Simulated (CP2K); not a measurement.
**GFN2-xTB run of [SiH3]− (SMILES [SiH3-])**

What is the vertical ionisation energy of [SiH3]− at GFN2-xTB? 

The calculation is run with CP2K 2026.2.

5 further runs of the same task are left out: 1 that didn't finish, 4 set aside as unsound or not needed.

## 1. The structure to begin with

[SiH3]−: 4 atoms, total charge -1, spin state singlet. SMILES: `[SiH3-]`. Geometry: relaxed at PBE0-D4/def2-TZVPD.

Bond lengths: Si1–H2 1.546 Å, Si1–H3 1.546 Å, Si1–H4 1.546 Å. Angles: H2–Si1–H3 94.1°, H2–Si1–H4 94.1°, H3–Si1–H4 94.1°.

## 2. The energy at GFN2-xTB

File calc.inp:

```
&GLOBAL
   PROJECT_NAME calc
   RUN_TYPE ENERGY
   PRINT_LEVEL MEDIUM
&END GLOBAL
&FORCE_EVAL
   METHOD Quickstep
   &DFT
      CHARGE -1
      &QS
         METHOD XTB
         EPS_DEFAULT 1.0E-10
         &XTB
            GFN_TYPE TBLITE
            &TBLITE
               METHOD GFN2
            &END TBLITE
            CHECK_ATOMIC_CHARGES F
         &END XTB
      &END QS
      &POISSON
         PERIODIC NONE
         POISSON_SOLVER ANALYTIC
      &END POISSON
      &SCF
         SCF_GUESS ATOMIC
         EPS_SCF 1.0E-07
         MAX_SCF 150
         ADDED_MOS 8
         &DIAGONALIZATION
            ALGORITHM STANDARD
         &END DIAGONALIZATION
         &MIXING
            METHOD DIRECT_P_MIXING
            ALPHA 0.4
         &END MIXING
         &SMEAR ON
            METHOD FERMI_DIRAC
            ELECTRONIC_TEMPERATURE [K] 300
         &END SMEAR
      &END SCF
      &PRINT
         &MOMENTS
            PERIODIC F
            REFERENCE COM
            MAX_MOMENT 1
         &END MOMENTS
         &MO ON
            ENERGIES T
            OCCUPATION_NUMBERS T
            NDIGITS 6
            &EACH
               QS_SCF 0
            &END EACH
            ADD_LAST NUMERIC
         &END MO
         &HIRSHFELD OFF
         &END HIRSHFELD
      &END PRINT
   &END DFT
   &SUBSYS
      &CELL
         ABC 11.2 12 12
         PERIODIC NONE
      &END CELL
      &COORD
         UNIT bohr
         Si     1.0198852    -0.0958091    -0.5686186
         H      0.8061572     1.1759766     2.0520536
         H     -0.5640832    -2.4258414     0.2018228
         H     -1.2619591     1.3458629    -1.6852578
      &END COORD
      &TOPOLOGY
         &CENTER_COORDINATES
         &END CENTER_COORDINATES
      &END TOPOLOGY
   &END SUBSYS
&END FORCE_EVAL
```

Started as:

```
OMP_NUM_THREADS=1 cp2k.psmp -i calc.inp -o calc.out
```

The program printed (excerpt; [...] marks lines left out):

```text
CP2K| version string:                                       CP2K version 2026.2
[...]
 GLOBAL| Method name                                                        CP2K
[...]
 GLOBAL| Run type                                                         ENERGY
[...]
                             - Atoms:                                          4
[...]
                             - Spherical basis functions:                     12
[...]
 Number of electrons:                                                          8
[...]
  *** SCF run converged in    10 steps ***
[...]
  Fermi energy:                                                 0.05273964278725
[...]
 TB_DIPOLE| Moment [Debye]          3.18397971      -0.29924922      -1.77477355
 TB_DIPOLE| Derivative [a.u.]       0.00000000       0.00000000       0.00000000
[...]
 ENERGY| Total FORCE_EVAL ( QS ) energy [hartree]             -3.342849168552404
[...]
```

It took 0.93 s on 1 thread of Intel Xeon 6975P-C (Granite Rapids), shared host; peak memory 0.19 GiB.

## 3. Doublet neutral SiH3, same level

File gas.inp:

```
&FORCE_EVAL
  METHOD QS
  &DFT
    CHARGE 0
    MULTIPLICITY 2
    UNRESTRICTED_KOHN_SHAM T
    &QS
      METHOD XTB
      EPS_DEFAULT 1.0E-10
      &XTB
        GFN_TYPE TBLITE
        &TBLITE
          METHOD GFN2
        &END TBLITE
        CHECK_ATOMIC_CHARGES F
      &END XTB
    &END QS
    &POISSON
      PERIODIC NONE
      POISSON_SOLVER ANALYTIC
    &END POISSON
    &SCF
      SCF_GUESS ATOMIC
      EPS_SCF 1.0E-07
      MAX_SCF 150
      ADDED_MOS 8
      &DIAGONALIZATION
        ALGORITHM STANDARD
      &END DIAGONALIZATION
      &MIXING
        METHOD DIRECT_P_MIXING
        ALPHA 0.4
      &END MIXING
      &SMEAR ON
        METHOD FERMI_DIRAC
        ELECTRONIC_TEMPERATURE [K] 300
        FIXED_MAGNETIC_MOMENT 1.0
      &END SMEAR
    &END SCF
    &PRINT
      &MOMENTS
        PERIODIC F
        REFERENCE COM
        MAX_MOMENT 1
      &END MOMENTS
      &MO ON
        ENERGIES T
        OCCUPATION_NUMBERS T
        NDIGITS 6
        &EACH
          QS_SCF 0
        &END EACH
        ADD_LAST NUMERIC
      &END MO
      &HIRSHFELD OFF
      &END HIRSHFELD
    &END PRINT
  &END DFT
  &SUBSYS
    &CELL
      ABC [angstrom] 11.2 12 12
      PERIODIC NONE
    &END CELL
    &COORD
      UNIT bohr
      Si     1.0198852    -0.0958091    -0.5686186
      H      0.8061572     1.1759766     2.0520536
      H     -0.5640832    -2.4258414     0.2018228
      H     -1.2619591     1.3458629    -1.6852578
    &END COORD
    &TOPOLOGY
      &CENTER_COORDINATES
      &END CENTER_COORDINATES
    &END TOPOLOGY
  &END SUBSYS
&END FORCE_EVAL
&GLOBAL
  PROJECT_NAME gas
  RUN_TYPE ENERGY
  PRINT_LEVEL MEDIUM
&END GLOBAL
```

Started as:

```
OMP_NUM_THREADS=1 cp2k.psmp -i gas.inp > gas.out 2>&1
```

The program printed (excerpt; [...] marks lines left out):

```text
CP2K| version string:                                       CP2K version 2026.2
[...]
 GLOBAL| Method name                                                        CP2K
[...]
 GLOBAL| Run type                                                         ENERGY
[...]
                             - Atoms:                                          4
[...]
                             - Spherical basis functions:                     12
[...]
 Number of electrons:                                                          4
[...]
  *** SCF run converged in    12 steps ***
[...]
  Fermi energy:                                                -0.28401879927115
[...]
 TB_DIPOLE| Moment [Debye]          1.24403960      -0.11693267      -0.69338512
 TB_DIPOLE| Derivative [a.u.]       0.00000000       0.00000000       0.00000000
[...]
 ENERGY| Total FORCE_EVAL ( QS ) energy [hartree]             -3.171772681760711
[...]
```

Run time: 0.93 s. Hardware: 1 thread of Intel Xeon 6975P-C (Granite Rapids), shared host; peak memory 0.19 GiB.

## 4. What came out

At GFN2-xTB:

```
                                                       quantity         value
                                  singlet [SiH3]−: total energy   -3.34285 Eh
                                   singlet [SiH3]−: HOMO energy      -1.38 eV
                                   singlet [SiH3]−: LUMO energy       2.37 eV
                                 singlet [SiH3]−: HOMO–LUMO gap       3.75 eV
                             singlet [SiH3]−: dispersion energy  -9.91 kJ/mol
                             doublet neutral SiH3: total energy   -3.17177 Eh
doublet neutral SiH3: dipole moment (from atomic charges alone)        1.43 D
       doublet neutral SiH3: HOMO energy (highest over α and β)      -8.74 eV
        doublet neutral SiH3: LUMO energy (lowest over α and β)      -8.10 eV
                        doublet neutral SiH3: dispersion energy  -3.39 kJ/mol
            vertical detachment energy (to the doublet neutral)      4.655 eV
```

The vertical ionisation energy comes to 4.66 eV (107 kcal/mol). No empirical shift is applied, and without it xTB methods put this difference several eV too high. The dipole (doublet neutral SiH3) comes from point charges on the atoms alone, without atomic dipoles, so it is partial.
